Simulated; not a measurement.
According to DFT-r²SCAN with PAW potentials, CoBr₂ in the CdI2 type structure (P-3m1) relaxes to a = 3.746 Å, c = 6.381 Å. Co has 6 nearest neighbours from 2.59 Å (octahedral); Br has 3 nearest neighbours from 2.59 Å (trigonal pyramidal). Its formation energy from the elements is -0.64 eV/atom, with no fitted shifts.

The Kohn–Sham gap is 1.52 eV (indirect). The valence maximum lies at M and the conduction minimum at K (2 equivalent valleys). The magnetic state found is ferromagnetic. The net moment is 1.00 μB per atom.

Measured, for comparison: ΔH_f (eV/atom) -0.76 [room temperature; 298 K; as given in CRC Handbook of Chemistry and Physics, Standard Thermodynamic Properties of Chemical Substances] against -0.64. The calculation is for a static lattice.

The workflow started from a Materials Project entry (that database holds measured and hypothetical structures alike); the Crystallography Open Database files this formula in space group No. 164, but the cells were not matched. Its standing as an ambient phase is unchecked. The cell was relaxed with r²SCAN under the symmetry of its start; its stability against distortions is not shown here. The final state is ferromagnetic, chosen from 5 collinear starts compared on coarse meshes (ties went to the first, and starts can fall back to one state), not a proven ground state. Other orbital occupations within this spin state were not tried. No Hubbard U is applied. A crystal of weakly bound layers computed without a dispersion correction: the cell and the soft elastic constants depend strongly on that. The references are the lowest solids computed at this level, not always the standard phases. Spin–orbit coupling is left out wherever it is not named.

Potentials: the later of the program's two PAW sets.
